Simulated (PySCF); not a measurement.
**C2H3B− (SMILES [BH2-]C#C) at UHF/jun-cc-pV(D+d)Z**

Aim: the adiabatic doublet–quartet gap of C2H3B− at UHF/jun-cc-pV(D+d)Z, from 2 runs. 

The calculation is run with PySCF 2.14.0.

1 further run of the same task is left out (it didn't finish).

## (1) The system as given

The species is C2H3B− (6 atoms), meant as a doublet with charge -1. SMILES: `[BH2-]C#C`. The coordinates come from a GFN2-xTB relaxation. The run starts from this shape.

Bond lengths: B1–C2 1.464 Å, C2–C3 1.247 Å, B1–H4 1.219 Å, B1–H5 1.219 Å, C3–H6 1.080 Å. Angles: B1–C2–C3 169.0°, C2–B1–H4 121.8°, C2–B1–H5 121.8°, C2–C3–H6 143.4°, H4–B1–H5 116.4°.

## (2) A structure relaxation at UHF/jun-cc-pV(D+d)Z

job.py reads:

```python
from pyscf import gto
from pyscf.geomopt.geometric_solver import kernel as optimise

system = gto.Mole()
system.atom = '''
B   -0.791940   0.490860  -0.562860
C    0.278910  -0.170930   0.184940
C    1.317630  -0.705910   0.621920
H   -1.626060  -0.143190  -1.186300
H   -0.929720   1.701840  -0.551890
H    1.751180  -1.172680   1.494200
'''
system.charge = -1
system.spin = 1
system.max_memory = 1860
system.verbose = 4
system.basis = 'jun-cc-pv(d+d)z'
system.build()

mf = system.UHF()
mf.max_cycle = 100
mf = mf.newton()
converged, mol_eq = optimise(mf, maxsteps=50, coordsys='hdlc')
print('converged:', converged)
print(mol_eq.tostring())

mf.reset(mol_eq)
system = mol_eq
mf.kernel()
e_tot = mf.e_tot
print('Final energy', e_tot)
```

Command:

```console
$ OMP_NUM_THREADS=1 python job.py
```

Output:

```text
PySCF version 2.14.0

[INPUT] num. atoms = 6
[INPUT] num. electrons = 21
[INPUT] charge = -1
[INPUT] spin (= nelec alpha-beta = 2S) = 1
[INPUT] symmetry False subgroup None
[INPUT] Mole.unit = angstrom
[INPUT] Symbol           X                Y                Z      unit          X                Y                Z       unit  Magmom
[INPUT]  1 B     -0.791940000000   0.490860000000  -0.562860000000 AA   -1.496549707088   0.927590965504  -1.063651246473 Bohr   0.0
[INPUT]  2 C      0.278910000000  -0.170930000000   0.184940000000 AA    0.527063513402  -0.323010886472   0.349485949477 Bohr   0.0
[INPUT]  3 C      1.317630000000  -0.705910000000   0.621920000000 AA    2.489959833511  -1.333976568592   1.175258471390 Bohr   0.0
[INPUT]  4 H     -1.626060000000  -0.143190000000  -1.186300000000 AA   -3.072808062110  -0.270589883776  -2.241782101572 Bohr   0.0
[INPUT]  5 H     -0.929720000000   1.701840000000  -0.551890000000 AA   -1.756916172531   3.216011507830  -1.042920950886 Bohr   0.0
[INPUT]  6 H      1.751180000000  -1.172680000000   1.494200000000 AA    3.309250594816  -2.216044031755   2.823628775325 Bohr   0.0

nuclear repulsion = 46.4477296679439
number of shells = 21
number of NR pGTOs = 111
number of NR cGTOs = 69
basis = jun-cc-pv(d+d)z
ecp = {}
Create scanner for <class 'pyscf.grad.uhf.Gradients'>
Create scanner for <class 'pyscf.soscf.newton_ah.SecondOrderUHF'>

coordsys                  hdlc
maxiter                   50
----------------------------------------------------------
Custom engine selected.
Bonds will be generated from interatomic distances less than 1.20 times sum of covalent radii
18 internal coordinates being used (instead of 18 Cartesians)
Internal coordinate system (atoms numbered from 1):
Distance 1-2
Distance 1-4
Distance 1-5
Distance 2-3
Distance 3-6
Angle 2-1-5
Angle 4-1-5
Angle 2-3-6
Out-of-Plane 1-2-4-5
Dihedral 4-1-3-6
Dihedral 5-1-3-6
Cartesian-X 1
Cartesian-X 2
Cartesian-X 3
Cartesian-X 4
Cartesian-X 5
Cartesian-X 6
Cartesian-Y 1
Cartesian-Y 2
Cartesian-Y 3
Cartesian-Y 4
Cartesian-Y 5
Cartesian-Y 6
Cartesian-Z 1
Cartesian-Z 2
Cartesian-Z 3
Cartesian-Z 4
Cartesian-Z 5
Cartesian-Z 6
> ===== Optimization Info: ====
> Job type: Energy minimization
> Maximum number of optimization cycles: 50
> Initial / maximum trust radius (Angstrom): 0.100 / 0.300
> Convergence Criteria:
> Will converge when all 5 criteria are reached:
>  |Delta-E| < 1.00e-06
>  RMS-Grad  < 3.00e-04
>  Max-Grad  < 4.50e-04
>  RMS-Disp  < 1.20e-03
>  Max-Disp  < 1.80e-03
> === End Optimization Info ===

Geometry optimization cycle 1
Cartesian coordinates (Angstrom)
 Atom        New coordinates             dX        dY        dZ
   B  -0.791940   0.490860  -0.562860    0.000000  0.000000  0.000000
   C   0.278910  -0.170930   0.184940    0.000000  0.000000  0.000000
   C   1.317630  -0.705910   0.621920    0.000000  0.000000  0.000000
   H  -1.626060  -0.143190  -1.186300    0.000000  0.000000  0.000000
   H  -0.929720   1.701840  -0.551890    0.000000  0.000000  0.000000
   H   1.751180  -1.172680   1.494200    0.000000  0.000000  0.000000

WARN: Mole.unit (angstrom) is changed to Bohr

New geometry
   1 B     -0.791940000000   0.490860000000  -0.562860000000 AA   -1.496549707088   0.927590965504  -1.063651246473 Bohr
   2 C      0.278910000000  -0.170930000000   0.184940000000 AA    0.527063513402  -0.323010886472   0.349485949477 Bohr
   3 C      1.317630000000  -0.705910000000   0.621920000000 AA    2.489959833511  -1.333976568592   1.175258471390 Bohr
   4 H     -1.626060000000  -0.143190000000  -1.186300000000 AA   -3.072808062110  -0.270589883776  -2.241782101572 Bohr
   5 H     -0.929720000000   1.701840000000  -0.551890000000 AA   -1.756916172531   3.216011507830  -1.042920950886 Bohr
   6 H      1.751180000000  -1.172680000000   1.494200000000 AA    3.309250594816  -2.216044031755   2.823628775325 Bohr

******** <class 'pyscf.scf.hf.SecondOrderUHF_Scanner'> ********
method = SecondOrderUHF_Scanner
initial guess = minao
damping factor = 0
level_shift factor = 0
DIIS = <class 'pyscf.scf.diis.CDIIS'>
diis_start_cycle = 1
diis_space = 8
diis_damp = 0
SCF conv_tol = 1e-09
SCF conv_tol_grad = None
SCF max_cycles = 100
direct_scf = True
direct_scf_tol = 1e-13
number electrons alpha = 11  beta = 10
******** <class 'pyscf.scf.uhf.UHF'> Newton solver flags ********
SCF tol = 1e-09
conv_tol_grad = None
max. SCF cycles = 100
direct_scf = True
direct_scf_tol = 1e-13
max_cycle_inner = 12
max_stepsize = 0.05
ah_start_tol = 1e+09
ah_level_shift = 0
ah_conv_tol = 1e-12
ah_lindep = 1e-14
ah_start_cycle = 1
ah_max_cycle = 40
ah_grad_trust_region = 2.5
kf_interval = 4
kf_trust_region = 5
canonicalization = True
Set conv_tol_grad to 3.16228e-05
[... the frontier-level lines of each cycle are left out ...]

Initial guess E= -102.02912511143  |g|= 0.220786
macro= 0  E= -102.08111754858  delta_E= -0.0519924  |g|= 0.0329488  3 KF 11 JK
macro= 1  E= -102.083097210594  delta_E= -0.00197966  |g|= 0.000763793  4 KF 14 JK
macro= 2  E= -102.083097429971  delta_E= -2.19376e-07  |g|= 2.51824e-05  2 KF 9 JK
macro= 3  E= -102.08309742997  delta_E= 3.97904e-13  |g|= 1.15086e-05  1 KF 2 JK
Canonicalize SCF orbitals
macro X = 4  E=-102.08309742997  |g|= 1.15086e-05  total 11 KF 41 JK
converged SCF energy = -102.08309742997  <S^2> = 0.92436347  2S+1 = 2.167361

[... 12 lines left out ...]
Step    0 : Gradient = 1.545e-02/2.870e-02 (rms/max) Energy = -102.0830974300
[... 58 lines left out ...]
converged SCF energy = -102.085084182076  <S^2> = 0.94221991  2S+1 = 2.1837765
[... 72 lines left out ...]
converged SCF energy = -102.085303178474  <S^2> = 0.93422151  2S+1 = 2.1764388
[... 72 lines left out ...]
converged SCF energy = -102.085469946054  <S^2> = 0.92210662  2S+1 = 2.1652775
[... 72 lines left out ...]
converged SCF energy = -102.085570258952  <S^2> = 0.91280352  2S+1 = 2.1566674
[... 72 lines left out ...]
converged SCF energy = -102.085693242565  <S^2> = 0.89917232  2S+1 = 2.1439891
[... 72 lines left out ...]
converged SCF energy = -102.085806136364  <S^2> = 0.88395517  2S+1 = 2.1297466
[... 72 lines left out ...]
converged SCF energy = -102.085928118907  <S^2> = 0.86264789  2S+1 = 2.1096425
[... 72 lines left out ...]
converged SCF energy = -102.085692499111  <S^2> = 0.85702907  2S+1 = 2.104309
[... 72 lines left out ...]
converged SCF energy = -102.085976633248  <S^2> = 0.85394755  2S+1 = 2.1013782
[... 72 lines left out ...]
converged SCF energy = -102.085990956018  <S^2> = 0.85477294  2S+1 = 2.1021636
[... 72 lines left out ...]
converged SCF energy = -102.085997428704  <S^2> = 0.85411357  2S+1 = 2.1015362
[... 33 lines left out ...]
******** <class 'pyscf.scf.hf.SecondOrderUHF_Scanner'> ********
method = SecondOrderUHF_Scanner
initial guess = minao
damping factor = 0
level_shift factor = 0
DIIS = <class 'pyscf.scf.diis.CDIIS'>
diis_start_cycle = 1
diis_space = 8
diis_damp = 0
SCF conv_tol = 1e-09
SCF conv_tol_grad = None
SCF max_cycles = 100
direct_scf = True
direct_scf_tol = 1e-13
number electrons alpha = 11  beta = 10
******** <class 'pyscf.scf.uhf.UHF'> Newton solver flags ********
SCF tol = 1e-09
conv_tol_grad = None
max. SCF cycles = 100
direct_scf = True
direct_scf_tol = 1e-13
max_cycle_inner = 12
max_stepsize = 0.05
ah_start_tol = 1e+09
ah_level_shift = 0
ah_conv_tol = 1e-12
ah_lindep = 1e-14
ah_start_cycle = 1
ah_max_cycle = 40
ah_grad_trust_region = 2.5
kf_interval = 4
kf_trust_region = 5
canonicalization = True
Set conv_tol_grad to 3.16228e-05
Initial guess E= -102.085993125092  |g|= 0.00205587
macro= 0  E= -102.086000162336  delta_E= -7.03724e-06  |g|= 0.00016741  2 KF 8 JK
macro= 1  E= -102.086000162337  delta_E= -2.55795e-13  |g|= 1.21475e-05  1 KF 2 JK
Canonicalize SCF orbitals
macro X = 2  E=-102.086000162337  |g|= 1.21475e-05  total 4 KF 13 JK
converged SCF energy = -102.086000162337  <S^2> = 0.85397902  2S+1 = 2.1014081

******** <class 'pyscf.grad.rhf.Gradients_Scanner'> for <class 'pyscf.scf.hf.SecondOrderUHF_Scanner'> ********
unit = Eh/Bohr
--------------- SecondOrderUHF_Scanner gradients ---------------
         x                y                z
0 B    -0.0001412071     0.0000322491     0.0000121480
1 C     0.0000410270    -0.0000460279     0.0000684914
2 C    -0.0000568380     0.0000747307    -0.0000802797
3 H     0.0000278413     0.0000120485    -0.0000337514
4 H     0.0000464348    -0.0000179611    -0.0000217545
5 H     0.0000827420    -0.0000550395     0.0000551462
----------------------------------------------
cycle 13: E = -102.086000162  dE = -2.73363e-06  norm(grad) = 0.000250615
Step   12 : Displace = 5.739e-03/9.758e-03 (rms/max) Trust = 3.000e-01 (=) Grad = 1.023e-04/1.454e-04 (rms/max) E (change) = -102.0860001623 (-2.734e-06) Quality = 1.109
Hessian Eigenvalues: 2.52904e-03 2.22177e-02 2.97680e-02 ... 1.84368e-01 2.92569e-01 5.82907e-01

Geometry optimization cycle 14
Cartesian coordinates (Angstrom)
 Atom        New coordinates             dX        dY        dZ
   B  -0.837984   0.518925  -0.593363    0.000483  0.000148 -0.000410
   C   0.276317  -0.171713   0.197210    0.000170  0.000302 -0.000137
   C   1.172011  -0.726504   0.831867   -0.000506 -0.000124  0.000483
   H  -1.631259  -0.147242  -1.231371    0.000193 -0.000358  0.000455
   H  -0.923691   1.732493  -0.586182   -0.000305  0.000119  0.000102
   H   1.944607  -1.205970   1.381848   -0.000036 -0.000086 -0.000494
New geometry
   1 B     -0.837984391095   0.518924907141  -0.593362653803 AA   -1.583560995830   0.980625953713  -1.121292908233 Bohr
   2 C      0.276316542360  -0.171712681892   0.197210198776 AA    0.522162588747  -0.324489940890   0.372673264657 Bohr
   3 C      1.172011269525  -0.726503922928   0.831867365990 AA    2.214780314305  -1.372893442755   1.572001493684 Bohr
   4 H     -1.631259426002  -0.147241604160  -1.231370793458 AA   -3.082633553258  -0.278246306004  -2.326953557424 Bohr
   5 H     -0.923691066764   1.732492963590  -0.586181724691 AA   -1.745523139891   3.273937213921  -1.107722918891 Bohr
   6 H      1.944607071969  -1.205969661754   1.381847607190 AA    3.674774785914  -2.278952375250   2.611313523475 Bohr

******** <class 'pyscf.scf.hf.SecondOrderUHF_Scanner'> ********
method = SecondOrderUHF_Scanner
initial guess = minao
damping factor = 0
level_shift factor = 0
DIIS = <class 'pyscf.scf.diis.CDIIS'>
diis_start_cycle = 1
diis_space = 8
diis_damp = 0
SCF conv_tol = 1e-09
SCF conv_tol_grad = None
SCF max_cycles = 100
direct_scf = True
direct_scf_tol = 1e-13
number electrons alpha = 11  beta = 10
******** <class 'pyscf.scf.uhf.UHF'> Newton solver flags ********
SCF tol = 1e-09
conv_tol_grad = None
max. SCF cycles = 100
direct_scf = True
direct_scf_tol = 1e-13
max_cycle_inner = 12
max_stepsize = 0.05
ah_start_tol = 1e+09
ah_level_shift = 0
ah_conv_tol = 1e-12
ah_lindep = 1e-14
ah_start_cycle = 1
ah_max_cycle = 40
ah_grad_trust_region = 2.5
kf_interval = 4
kf_trust_region = 5
canonicalization = True
Set conv_tol_grad to 3.16228e-05
Initial guess E= -102.086000297456  |g|= 0.000218101
macro= 0  E= -102.086000382191  delta_E= -8.47344e-08  |g|= 2.22936e-05  2 KF 6 JK
macro= 1  E= -102.086000382191  delta_E= 2.27374e-13  |g|= 9.42846e-06  1 KF 2 JK
Canonicalize SCF orbitals
macro X = 2  E=-102.086000382191  |g|= 9.42846e-06  total 4 KF 11 JK
converged SCF energy = -102.086000382191  <S^2> = 0.85397361  2S+1 = 2.101403

******** <class 'pyscf.grad.rhf.Gradients_Scanner'> for <class 'pyscf.scf.hf.SecondOrderUHF_Scanner'> ********
unit = Eh/Bohr
--------------- SecondOrderUHF_Scanner gradients ---------------
         x                y                z
0 B    -0.0000827327     0.0000081837     0.0000304121
1 C    -0.0000187591     0.0000106134     0.0000029994
2 C     0.0000542693    -0.0000237625     0.0000178315
3 H     0.0000328659    -0.0000105928    -0.0000175699
4 H     0.0000418505    -0.0000018676    -0.0000103387
5 H    -0.0000274939     0.0000174257    -0.0000233345
----------------------------------------------
cycle 14: E = -102.086000382  dE = -2.19854e-07  norm(grad) = 0.000130786
Step   13 : Displace = 5.490e-04/7.246e-04 (rms/max) Trust = 3.000e-01 (=) Grad = 5.339e-05/8.852e-05 (rms/max) E (change) = -102.0860003822 (-2.199e-07) Quality = 1.434
Hessian Eigenvalues: 2.52904e-03 2.22177e-02 2.97680e-02 ... 1.84368e-01 2.92569e-01 5.82907e-01
Converged! =D

converged: True
B          -0.83798439        0.51892491       -0.59336265
C           0.27631654       -0.17171268        0.19721020
C           1.17201127       -0.72650392        0.83186737
H          -1.63125943       -0.14724160       -1.23137079
H          -0.92369107        1.73249296       -0.58618172
H           1.94460707       -1.20596966        1.38184761

******** <class 'pyscf.soscf.newton_ah.SecondOrderUHF'> ********
method = SecondOrderUHF
initial guess = minao
damping factor = 0
level_shift factor = 0
DIIS = <class 'pyscf.scf.diis.CDIIS'>
diis_start_cycle = 1
diis_space = 8
diis_damp = 0
SCF conv_tol = 1e-09
SCF conv_tol_grad = None
SCF max_cycles = 100
direct_scf = True
direct_scf_tol = 1e-13
number electrons alpha = 11  beta = 10
******** <class 'pyscf.scf.uhf.UHF'> Newton solver flags ********
SCF tol = 1e-09
conv_tol_grad = None
max. SCF cycles = 100
direct_scf = True
direct_scf_tol = 1e-13
max_cycle_inner = 12
max_stepsize = 0.05
ah_start_tol = 1e+09
ah_level_shift = 0
ah_conv_tol = 1e-12
ah_lindep = 1e-14
ah_start_cycle = 1
ah_max_cycle = 40
ah_grad_trust_region = 2.5
kf_interval = 4
kf_trust_region = 5
canonicalization = True
Set conv_tol_grad to 3.16228e-05

Initial guess E= -102.032668530116  |g|= 0.2243
macro= 0  E= -102.084900416019  delta_E= -0.0522319  |g|= 0.0276339  3 KF 12 JK
macro= 1  E= -102.086000250405  delta_E= -0.00109983  |g|= 0.000493197  4 KF 15 JK
macro= 2  E= -102.086000382242  delta_E= -1.31838e-07  |g|= 1.62001e-05  2 KF 9 JK
macro= 3  E= -102.086000382242  delta_E= 1.13687e-13  |g|= 6.73496e-06  1 KF 2 JK
Canonicalize SCF orbitals
macro X = 4  E=-102.086000382242  |g|= 6.73496e-06  total 11 KF 43 JK
converged SCF energy = -102.086000382242  <S^2> = 0.85397998  2S+1 = 2.101409
Final energy -102.0860003822423
```

Wall time 36 s (1 thread of Arm Neoverse V1, shared host); peak memory 0.16 GiB.

The path in brief:

| step | energy from the first frame kept (eV) | largest force (eV/Å) |
| --- | --- | --- |
| 0 | 0.0000 | 1.4757 |
| 1 | -0.0541 | 0.6922 |
| 2 | -0.0600 | 0.2842 |
| 3 | -0.0646 | 0.1579 |
| 4 | -0.0673 | 0.1921 |
| 5 | -0.0706 | 0.1356 |
| 6 | -0.0737 | 0.0654 |
| 7 | -0.0770 | 0.1727 |
| 8 | -0.0706 | 0.7819 |
| 9 | -0.0783 | 0.1124 |
| 10 | -0.0787 | 0.0294 |
| 11 | -0.0789 | 0.0295 |
| 12 | -0.0790 | 0.0075 |
| 13 | -0.0790 | 0.0046 |

After the run. Bond lengths: B1–C2 1.531 Å, C2–C3 1.230 Å, B1–H4 1.217 Å, B1–H5 1.217 Å, C3–H6 1.063 Å. Angles: B1–C2–C3 180.0°, C2–B1–H4 119.9°, C2–B1–H5 119.9°, C2–C3–H6 179.9°, H4–B1–H5 120.2°.

(Continued in part 2 of 2.)
